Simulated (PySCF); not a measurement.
Geometries of 2 isomers of C5H6O, from PBE0-D3(BJ)/def2-SVP geometry optimisation, gas phase (PySCF). One conformer each, no zero-point energy, no frequencies.

Question: Which is lower in electronic energy at this level?
A.
```xyz
12
angstrom
O     -2.243    1.149   -0.200
C     -1.137    0.676   -0.113
C      0.152    1.406   -0.124
C      1.170    0.541    0.004
C      0.720   -0.887    0.118
C     -0.805   -0.809    0.033
H      0.215    2.490   -0.222
H      2.227    0.819    0.027
H      1.165   -1.500   -0.685
H      1.076   -1.330    1.064
H     -1.224   -1.352   -0.828
H     -1.315   -1.201    0.926
```
B.
```xyz
12
angstrom
C      1.912    0.107    0.236
C      0.445   -0.036    0.099
C     -0.486   -0.979    0.375
C     -1.688   -0.197   -0.121
C     -0.612    0.879   -0.428
O     -0.638    1.982   -0.891
H      2.157    0.980    0.861
H      2.375    0.284   -0.748
H      2.371   -0.785    0.684
H     -0.407   -1.978    0.812
H     -2.210   -0.599   -1.006
H     -2.437    0.096    0.633
```

Answer: A. That is 2-cyclopenten-1-one (`O=C1C=CCC1`), 22.3 kcal/mol below the other.

| SMILES | atoms numbered as above | E (Eh) | relative (kcal/mol) | relative (kJ/mol) | dipole (D) |
| --- | --- | --- | --- | --- | --- |
| O=C1C=CCC1 | [O:1]=[C:2]1[CH:3]=[CH:4][CH2:5][CH2:6]1 | -268.85090 | 0.0 | 0.0 | 3.62 |
| CC1=CCC1=O | [CH3:1][C:2]1=[CH:3][CH2:4][C:5]1=[O:6] | -268.81531 | 22.3 | 93.4 | 3.07 |

As drawn, the higher has a four-membered ring, which the lower lacks.

Time and hardware: of two timed runs behind this (PBE0-D3(BJ)/def2-SVP geometry optimisation; inputs of 12 atoms), the shorter took 20 s of wall time and the longer 29 s, on one thread (processor not recorded).
